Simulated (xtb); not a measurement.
Input for xtb:
```
$ xtb mol.xyz --gfn 1 --chrg 1 --uhf 2 --json

# file mol.xyz
5

C      0.05254389    -0.57433481    -0.01733787
C      0.03699099     0.71273635     0.02197531
H     -0.84387122    -1.20149708    -0.04055811
H      0.97465882    -1.13961553    -0.03048968
H     -0.66799688     1.51070337     0.04322315
```

### Question
What does this run give for the partial charges in atom order, total energy?

### Answer

```yaml
partial_charges_in_atom_order: C1 0.21, C2 0.23, H3 0.19, H4 0.18, H5 0.18
total_energy: -5.0802 Eh
```
